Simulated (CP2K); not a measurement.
# BH2 (boron dihydride) at UB3LYP/6-31G(d) (spherical functions), part 2 of 2

CP2K 2026.2. The steps go on from the part before.

## Step 3: The singlet cation at the same level

calc.inp

```
&GLOBAL
  PROJECT calc
  RUN_TYPE ENERGY
  PRINT_LEVEL MEDIUM
&END

&FORCE_EVAL
  METHOD QS
  &DFT
    BASIS_SET_FILE_NAME ./6_31gs.basis
    POTENTIAL_FILE_NAME POTENTIAL
    CHARGE 1
    MULTIPLICITY 1
    &QS
      METHOD GAPW
      EPS_DEFAULT 1.0E-10
    &END
    &MGRID
      CUTOFF 280
      REL_CUTOFF 50
      NGRIDS 4
    &END
    &POISSON
      PERIODIC NONE
      POISSON_SOLVER WAVELET
    &END
    &SCF
      SCF_GUESS ATOMIC
      EPS_SCF 1.0E-07
      MAX_SCF 80
      ADDED_MOS 3
      &DIAGONALIZATION
        ALGORITHM STANDARD
      &END
      &MIXING
        METHOD DIRECT_P_MIXING
        ALPHA 0.4
      &END
    &END
    &XC
      &XC_FUNCTIONAL
        &HYB_GGA_XC_B3LYP
        &END
      &END
      &HF
        FRACTION 0.2
        &SCREENING
          EPS_SCHWARZ 1.0E-10
          SCREEN_ON_INITIAL_P F
        &END
        &INTERACTION_POTENTIAL
          POTENTIAL_TYPE COULOMB
        &END
        &MEMORY
          MAX_MEMORY 1050
        &END
      &END
    &END
    &PRINT
      &MOMENTS
        PERIODIC F
        REFERENCE COM
        MAX_MOMENT 1
      &END
      &MO ON
        ENERGIES T
        OCCUPATION_NUMBERS T
        NDIGITS 6
        &EACH
          QS_SCF 0
        &END
        ADD_LAST NUMERIC
      &END
      &LOWDIN ON
      &END
      &HIRSHFELD OFF
      &END
      &MO_MOLDEN ON
        NDIGITS 8
      &END
    &END
  &END
  &SUBSYS
    &CELL
      ABC [angstrom] 11.9 11.9 11.9
      PERIODIC NONE
    &END
    &COORD
      SCALED T
      B    0.53341261   0.47886639   0.51635294
      H    0.53568151   0.57824286   0.52821176
      H    0.46431849   0.42175714   0.47178824
    &END
    &KIND B
      BASIS_SET 6-31Gs
      POTENTIAL ALL
      LEBEDEV_GRID 194
      RADIAL_GRID 100
    &END
    &KIND H
      BASIS_SET 6-31Gs
      POTENTIAL ALL
      LEBEDEV_GRID 194
      RADIAL_GRID 100
    &END
  &END
&END
```

Run with:

```console
$ OMP_NUM_THREADS=1 cp2k.psmp -i calc.inp > calc.out 2>&1
```

What it wrote:

```text
CP2K| version string:                                       CP2K version 2026.2
 CP2K| Input file name                                                  calc.inp

 GLOBAL| Basis set file name                                      ./6_31gs.basis
 GLOBAL| Potential file name                                           POTENTIAL
 GLOBAL| Coordinate file name                                      __STD_INPUT__
 GLOBAL| Method name                                                        CP2K
 GLOBAL| Project name                                                       calc
 GLOBAL| Run type                                                         ENERGY
 GLOBAL| FFT library                                                       FFTW3
 GLOBAL| Diagonalization library                                       ScaLAPACK
 GLOBAL| Global print level                                               MEDIUM
 GLOBAL| Total number of message passing processes                             1
 GLOBAL| Number of threads for this process                                    1
 GLOBAL| CPU model name                     Intel(R) Xeon(R) Processor @ 2.70GHz

 CELL| Volume [angstrom^3]:                                          1685.159000
 CELL| Vector a [angstrom]:      11.900     0.000     0.000   |a| =    11.900000
 CELL| Vector b [angstrom]:       0.000    11.900     0.000   |b| =    11.900000
 CELL| Vector c [angstrom]:       0.000     0.000    11.900   |c| =    11.900000
 CELL| Angle (b,c), alpha [degree]:                                    90.000000
 CELL| Angle (a,c), beta  [degree]:                                    90.000000
 CELL| Angle (a,b), gamma [degree]:                                    90.000000
 CELL| Numerically orthorhombic:                                             YES
 CELL| Periodicity                                                          NONE

 GENERATE|  Preliminary Number of Bonds generated:                             0
 GENERATE|  Achieved consistency in connectivity generation.

 DFT| Spin restricted Kohn-Sham (RKS) calculation                            RKS
 DFT| Multiplicity                                                             1
 DFT| Number of spin states                                                    1
 DFT| Charge                                                                   1
 DFT| Self-interaction correction (SIC)                                       NO
 DFT| Cutoffs: density                                              1.000000E-10
 DFT|          gradient                                             1.000000E-10
 DFT|          tau                                                  1.000000E-10
 DFT|          cutoff_smoothing_range                               0.000000E+00
 DFT| XC density smoothing                                                  NONE
 DFT| XC derivatives                                                          PW

 FUNCTIONAL| HYB_GGA_XC_B3LYP:
 FUNCTIONAL| {scale=1.000, spin-unpolarized}

 QS| Method:                                                                GAPW
 QS| Density plane wave grid type                        NON-SPHERICAL FULLSPACE
 QS| Number of grid levels:                                                    4
 QS| Density cutoff [a.u.]:                                                140.0
 QS| Multi grid cutoff [a.u.]: 1) grid level                               140.0
 QS|                           2) grid level                                46.7
 QS|                           3) grid level                                15.6
 QS|                           4) grid level                                 5.2
 QS| Grid level progression factor:                                          3.0
 QS| Relative density cutoff [a.u.]:                                        25.0
 QS| Interaction thresholds: eps_pgf_orb:                                1.0E-05
 QS|                         eps_filter_matrix:                          0.0E+00
 QS|                         eps_core_charge:                            1.0E-12
 QS|                         eps_rho_gspace:                             1.0E-10
 QS|                         eps_rho_rspace:                             1.0E-10
 QS|                         eps_gvg_rspace:                             1.0E-05
 QS|                         eps_ppl:                                    1.0E-02
 QS|                         eps_ppnl:                                   1.0E-07
 QS| GAPW|      One center basis from orbital basis primitives
 QS| GAPW|                   eps_fit:                                    1.0E-04
 QS| GAPW|                   eps_iso:                                    1.0E-12
 QS| GAPW|                   eps_svd:                                    1.0E-08
 QS| GAPW|                   eps_cpc:                                    1.0E-10
 QS| GAPW|   atom-r-grid: quadrature:                                     GC_LOG
 QS| GAPW|      atom-s-grid:  max l :                                          4
 QS| GAPW|      max_l_rho0 :                                                   2

 ATOMIC KIND INFORMATION

  1. Atomic kind: B                                     Number of atoms:       1

     Orbital Basis Set                                                    6-31Gs

       Number of orbital shell sets:                                           4
       Number of orbital shells:                                               6
       Number of primitive Cartesian functions:                               11
[... 140 lines left out ...]
 Number of orbital functions:                                                 18
 Number of independent orbital functions:                                     18

 SCF WAVEFUNCTION OPTIMIZATION

  Step     Update method      Time    Convergence         Total energy    Change
  ------------------------------------------------------------------------------

     1 P_Mix/Diag. 0.40E+00    9.9     0.67360141       -23.2604698191 -2.33E+01
     2 P_Mix/Diag. 0.40E+00    8.9     0.36707815       -24.2253543021 -9.65E-01
     3 P_Mix/Diag. 0.40E+00    9.0     0.19681870       -24.7823035030 -5.57E-01
     4 P_Mix/Diag. 0.40E+00    9.5     0.10449300       -25.1110811502 -3.29E-01
     5 P_Mix/Diag. 0.40E+00    9.3     0.05504482       -25.3070546517 -1.96E-01
     6 DIIS/Diag.  0.52E-02    9.2     0.03601952       -25.4243332477 -1.17E-01
     7 DIIS/Diag.  0.25E-03   11.2     0.00036231       -25.6000366982 -1.76E-01
     8 DIIS/Diag.  0.31E-03    7.1     0.00029474       -25.6000366937  4.42E-09
     9 DIIS/Diag.  0.17E-03    9.5     0.00017777       -25.6000367508 -5.71E-08
    10 DIIS/Diag.  0.41E-04    8.3     0.00005573       -25.6000367702 -1.94E-08
    11 DIIS/Diag.  0.20E-05    6.7     0.00000159       -25.6000367720 -1.79E-09
    12 DIIS/Diag.  0.16E-06    8.4     0.00000008       -25.6000367720 -2.49E-12

  *** SCF run converged in    12 steps ***

  Electronic density on regular grids:         -4.2476943303        1.7523056697
  Core density on regular grids:                7.0000000000        0.0000000000
  Hard and soft densities (Lebedev):          -10.0185180284       -8.2662126605
  Total Rho_soft + Rho1_hard - Rho1_soft       -5.9999996982
  Total charge density (r-space):               1.0000003018
  Total Rho_soft + Rho0_soft (g-space):         0.9999986508

  Overlap energy of the core charge distribution:               0.00001092065093
  Self energy of the core charge distribution:                -19.07328572654571
  Core Hamiltonian energy:                                     -5.94367996059170
  Hartree energy:                                               9.49384790599520
  Exchange-correlation energy:                                 -1.25498177731799
  Hartree-Fock Exchange energy:                                -0.85430483793528

  GAPW| Exc from hard and soft atomic rho1:                    -2.32895929076981
  GAPW| local Eh = 1 center integrals:                         -5.63868400548713

  Total energy:                                               -25.60003677200149

 MO| EIGENVALUES AND OCCUPATION NUMBERS
 MO|
 MO|  Index      Eigenvalue [a.u.]        Eigenvalue [eV]             Occupation
 MO|      1              -7.228565            -196.699269               2.000000
 MO|      2              -0.840927             -22.882798               2.000000
 MO|      3              -0.717992             -19.537544               2.000000
 MO|      4              -0.453177             -12.331586               0.000000
 MO|      5              -0.408572             -11.117798               0.000000
 MO|      6              -0.135664              -3.691614               0.000000
 MO| Sum:                                                               6.000000
 MO| E(Fermi):           -0.717992 a.u.        -19.537544 eV
 MO| Band gap:            0.264814 a.u.          7.205958 eV

 !-----------------------------------------------------------------------------!
                     Mulliken Population Analysis

 #  Atom  Element  Kind  Atomic population                           Net charge
       1     B        1          4.431733                              0.568267
       2     H        2          0.784134                              0.215866
       3     H        2          0.784134                              0.215866
 # Total charge                              6.000000                  1.000000

 !-----------------------------------------------------------------------------!

 LOWDIN POPULATION ANALYSIS

 #  Atom  Element  Kind  Atomic population                           Net charge
       1     B        1          4.339814                              0.660186
       2     H        2          0.830093                              0.169907
       3     H        2          0.830093                              0.169907
 # Total charge                              6.000000                  1.000000

 ELECTRIC/MAGNETIC MOMENTS
  Reference Point [Bohr]             11.87715821     10.84331346     11.55381683
  Charges
    Electronic=     -6.00000000    Core=     7.00000000    Total=     1.00000000
  Dipoles are based on the traditional operator.
  Dipole moment [Debye]
    X=  0.4730460E+00 Y= -0.2992027E+00 Z=  0.2315206E+00  Total=      0.6057198

 ENERGY| Total FORCE_EVAL ( QS ) energy [hartree]            -25.600036772001491

 MEMORY| Estimated peak process memory [MiB]                                 786

 -------------------------------------------------------------------------------
 ----                             MULTIGRID INFO                            ----
 -------------------------------------------------------------------------------
 count for grid        1:           1217          cutoff [a.u.]          140.00
 count for grid        2:            269          cutoff [a.u.]           46.67
 count for grid        3:            106          cutoff [a.u.]           15.56
 count for grid        4:             12          cutoff [a.u.]            5.19
 total gridlevel count  :           1604

 -------------------------------------------------------------------------------
 -                                                                             -
 -                                T I M I N G                                  -
 -                                                                             -
 -------------------------------------------------------------------------------
 SUBROUTINE                       CALLS  ASD         SELF TIME        TOTAL TIME
                                MAXIMUM       AVERAGE  MAXIMUM  AVERAGE  MAXIMUM
 CP2K                                 1  1.0    0.030    0.030  110.443  110.443
 qs_energies                          1  2.0    0.001    0.001  108.732  108.732
 scf_env_do_scf                       1  3.0    0.000    0.000  107.853  107.853
 scf_env_do_scf_inner_loop           12  4.0    0.004    0.004  107.853  107.853
 qs_ks_update_qs_env                 12  5.0    0.000    0.000   98.058   98.058
 rebuild_ks_matrix                   12  6.0    0.000    0.000   98.055   98.055
 qs_ks_build_kohn_sham_matrix        12  7.0    0.017    0.017   98.055   98.055
 fft_wrap_pw1pw2                    245 10.1    0.029    0.029   50.715   50.715
 fft_wrap_pw1pw2_140                170 11.4    1.727    1.727   49.248   49.248
 qs_vxc_create                       12  8.0    0.003    0.003   45.958   45.958
 xc_vxc_pw_create                    12  9.0    0.745    0.745   45.955   45.955
 pw_poisson_solve                    12  8.0    1.770    1.770   28.992   28.992
 xc_rho_set_and_dset_create          12 10.0    0.846    0.846   26.675   26.675
 xc_pw_derive                        72 11.0    0.004    0.004   23.093   23.093
 fft3d_s                            246 12.1   19.576   19.576   19.617   19.617
 -------------------------------------------------------------------------------

 -------------------------------------------------------------------------------
```

Run time: 1.9 min. Hardware: 1 thread of Intel Xeon at 2.70GHz, shared host; peak memory 0.82 GiB.

## Step 4: Summary of results

What follows sums up all 2 parts.

At UB3LYP/6-31G* (spherical functions):

```
                                          quantity         value
                         doublet BH2: total energy  -25.93418 Eh
                        doublet BH2: dipole moment        0.38 D
   doublet BH2: HOMO energy (highest over α and β)      -5.57 eV
    doublet BH2: LUMO energy (lowest over α and β)      -2.04 eV
                                 doublet BH2: ⟨S²⟩         0.751
                      singlet cation: total energy  -25.60004 Eh
                       singlet cation: HOMO energy     -19.54 eV
                       singlet cation: LUMO energy     -12.33 eV
                     singlet cation: HOMO–LUMO gap       7.21 eV
vertical ionisation energy (to the singlet cation)      9.092 eV
```

**Reading.** Removing an electron at fixed nuclei costs 9.09 eV (210 kcal/mol). 
